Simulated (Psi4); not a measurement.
**AlSiH4O (SMILES [AlH][O][SiH3]): U-wB97M-V/aug-cc-pVDZ**

Aim: the vertical electron affinity of AlSiH4O at U-wB97M-V/aug-cc-pVDZ, from 2 runs. 

The results are computed with Psi4 1.11.

1 further run of the same task is left out (set aside as unsound or not needed).

## (1) The molecule

AlSiH4O: 7 atoms, total charge 0, spin state doublet. As SMILES, `[AlH][O][SiH3]`. The shape is that of a PBE0-D4/def2-TZVP optimisation. This is one conformer, not always the lowest.

Bond lengths: Al1–O2 1.689 Å, O2–Si3 1.627 Å, Al1–H4 1.609 Å, Si3–H5 1.487 Å, Si3–H6 1.487 Å, Si3–H7 1.488 Å. Angles: Al1–O2–Si3 169.6°, O2–Al1–H4 116.0°, O2–Si3–H5 110.0°, O2–Si3–H6 110.2°, O2–Si3–H7 110.3°, H5–Si3–H6 108.8°, H5–Si3–H7 108.7°, H6–Si3–H7 108.8°.

## (2) The energy at U-wB97M-V/aug-cc-pVDZ

The input, alh4osi.inp:

```
memory 1.6 GB

molecule {
  0 2
  Al    -1.643700    -1.503700    -0.201100
  O     -0.403000    -0.368600    -0.047300
  Si     0.870900     0.567400     0.335800
  H     -2.580100    -1.352800    -1.500200
  H      1.204400     1.463600    -0.802700
  H      0.554900     1.401200     1.526200
  H      2.057800    -0.275200     0.643500
  units angstrom
  symmetry c1
}

set {
  reference uks
  puream true
  e_convergence 1e-09
  d_convergence 1e-08
  scf_type pk
  dft_radial_points 99
  dft_spherical_points 590
  maxiter 200
}

e_tot = energy('wb97m-v/aug-cc-pVDZ')
```

Command:

```sh
psi4 -n 1 alh4osi.inp alh4osi.out
```

alh4osi.out:

```text
[...]
  Running in c1 symmetry.
[...]
  Nuclear repulsion =  131.662824239197874
[...]
  Multiplicity = 2
[...]
  Nalpha       = 20
  Nbeta        = 19
[...]
    Number of basis functions: 113
[...]
   @UKS iter   1:  -609.29146257863226   -6.38111e-01   6.34724e-03 DIIS/ADIIS
[...]
   @UKS iter  12:  -609.50895602768105   -3.56977e-11   6.16956e-09 DIIS
[...]
   @S^2 Observed:                7.523063442E-01
[...]
    Orbital Energies [Eh]
    ---------------------
    Alpha Occupied:
       1A    -66.448311     2A    -56.348794     3A    -19.344118
       4A     -5.469673     5A     -4.317722     6A     -3.785319
       7A     -3.782677     8A     -3.782607     9A     -2.833340
      10A     -2.831826    11A     -2.827929    12A     -1.107715
      13A     -0.674390    14A     -0.553113    15A     -0.497867
      16A     -0.494554    17A     -0.458378    18A     -0.407942
      19A     -0.406522    20A     -0.272283
    Alpha Virtual:
      21A     -0.003756    22A      0.019255    23A      0.020464
      24A      0.024011    25A      0.035098    26A      0.048108
[...]
  @UKS Final Energy:  -609.50895602768105
   => Energetics <=
    Nuclear Repulsion Energy =            131.6628242391978745
    One-Electron Energy =               -1106.0886845071058815
    Two-Electron Energy =                 402.0439961012863250
    DFT Exchange-Correlation Energy =     -37.2887196870280846
    Empirical Dispersion Energy =           0.0000000000000000
    VV10 Nonlocal Energy =                  0.1616278259687501
    Total Energy =                       -609.5089560276810516
[...]
 Multipole Moments:
 ------------------------------------------------------------------------------------
     Multipole            Electronic (a.u.)      Nuclear  (a.u.)        Total (a.u.)
 ------------------------------------------------------------------------------------
 L = 1.  Multiply by 2.5417464519 to convert [e a0] to [Debye]
 Dipole X            :         -3.7968962            3.6579623           -0.1389339
 Dipole Y            :         -3.9283736            3.6796803           -0.2486933
 Dipole Z            :          0.1742602           -0.0482176            0.1260427
 Magnitude           :                                                    0.3115088
[...]
```

Run time: 2.1 min. Hardware: 1 thread of Intel Xeon 6975P-C (Granite Rapids), shared host; peak memory 0.89 GiB.

## (3) The singlet anion, same level

The input, job.json:

```json
{
  "schema_name": "qcschema_input",
  "schema_version": 1,
  "molecule": {
    "schema_name": "qcschema_molecule",
    "schema_version": 2,
    "symbols": ["Al", "O", "Si", "H", "H", "H", "H"],
    "geometry": [-3.10614283, -2.84158117, -0.38002392, -0.76155963, -0.69655305, -0.08938405, 1.64576248, 1.0722306, 0.63457003, -4.87568237, -2.5564215, -2.83496713, 2.27598614, 2.76580316, -1.51688316, 1.04860903, 2.64788425, 2.88410001, 3.88867842, -0.52005263, 1.21603876],
    "molecular_charge": -1,
    "molecular_multiplicity": 1,
    "fix_symmetry": "c1",
    "fix_com": true,
    "fix_orientation": true
  },
  "driver": "energy",
  "model": {
    "method": "wb97m-v",
    "basis": "aug-cc-pVDZ"
  },
  "keywords": {
    "puream": true,
    "e_convergence": 1e-09,
    "d_convergence": 1e-08,
    "scf_type": "pk",
    "dft_radial_points": 99,
    "dft_spherical_points": 590
  }
}
```

Command:

```sh
psi4 --qcschema job.json -n 1 --memory 1600MB
```

stdout:

```text
[...]
  Running in c1 symmetry.
[...]
  Nuclear repulsion =  131.662824395596743
[...]
  Multiplicity = 1
[...]
  Nalpha       = 20
  Nbeta        = 20
[...]
    Number of basis functions: 113
[...]
   @RKS iter   1:  -609.26437131359569   -6.11019e-01   6.83668e-03 DIIS/ADIIS
[...]
   @RKS iter  13:  -609.54395677894217   -4.24052e-11   5.88379e-09 DIIS
[...]
    Orbital Energies [Eh]
    ---------------------
    Doubly Occupied:
       1A    -66.312373     2A    -56.116564     3A    -19.168084
       4A     -5.333033     5A     -4.086965     6A     -3.647868
       7A     -3.646562     8A     -3.646505     9A     -2.602467
      10A     -2.599836    11A     -2.597178    12A     -0.932931
      13A     -0.522597    14A     -0.393441    15A     -0.342172
      16A     -0.341473    17A     -0.261835    18A     -0.257447
      19A     -0.243338    20A     -0.037480
[...]
  @RKS Final Energy:  -609.54395677894217
   => Energetics <=
    Nuclear Repulsion Energy =            131.6628243955967434
    One-Electron Energy =               -1112.8877625204856940
    Two-Electron Energy =                 408.8764209941533636
    DFT Exchange-Correlation Energy =     -37.3594008157164339
    Empirical Dispersion Energy =           0.0000000000000000
    VV10 Nonlocal Energy =                  0.1639611675098170
    Total Energy =                       -609.5439567789421744
[...]
 Multipole Moments:
 ------------------------------------------------------------------------------------
     Multipole            Electronic (a.u.)      Nuclear  (a.u.)        Total (a.u.)
 ------------------------------------------------------------------------------------
 L = 1.  Multiply by 2.5417464519 to convert [e a0] to [Debye]
 Dipole X            :         23.7959911          -21.0940679            2.7019232
 Dipole Y            :         28.2383194          -25.1645379            3.0737814
 Dipole Z            :         -3.3348385            2.9768855           -0.3579530
 Magnitude           :                                                    4.1081202
[...]
```

The result, in JSON:

```text
{
 "driver": "energy",
 "model": {
  "method": "wb97m-v",
  "basis": "aug-cc-pVDZ"
 },
 "success": true,
 "return_result": -609.5439567789422,
 "properties": {
  "calcinfo_nbasis": 113,
  "calcinfo_nmo": 113,
  "calcinfo_nalpha": 20,
  "calcinfo_nbeta": 20,
  "calcinfo_natom": 7,
  "nuclear_repulsion_energy": 131.66282439559674,
  "return_energy": -609.5439567789422,
  "scf_one_electron_energy": -1112.8877625204857,
  "scf_two_electron_energy": 408.87642099415336,
  "scf_vv10_energy": 0.16396116750981696,
  "scf_xc_energy": -37.359400815716434,
  "scf_dipole_moment": [2.7019232153775086, 3.0737814335058005, -0.35795299210136333],
  "scf_total_energy": -609.5439567789422,
  "scf_iterations": 13
 }
}
```

It took 2 min on 1 thread of Intel Xeon 6975P-C (Granite Rapids), shared host; peak memory 0.89 GiB.

## (4) Results

Level: U-wB97M-V/aug-cc-pVDZ.

| quantity | value |
| --- | --- |
| doublet AlSiH4O: total energy | -609.50896 Eh |
| doublet AlSiH4O: dipole moment | 0.79 D |
| doublet AlSiH4O: HOMO energy (highest over α and β) | -7.41 eV |
| doublet AlSiH4O: LUMO energy (lowest over α and β) | -0.98 eV |
| doublet AlSiH4O: ⟨S²⟩ | 0.752 |
| singlet anion: total energy | -609.54396 Eh |
| singlet anion: HOMO energy | -1.02 eV |
| singlet anion: LUMO energy | 2.80 eV |
| singlet anion: HOMO–LUMO gap (to an unbound level, set by the basis) | 3.82 eV |
| vertical electron affinity (to the singlet anion) | 0.952 eV |

In words: At fixed nuclei the extra electron is bound by 0.95 eV (22.0 kcal/mol).
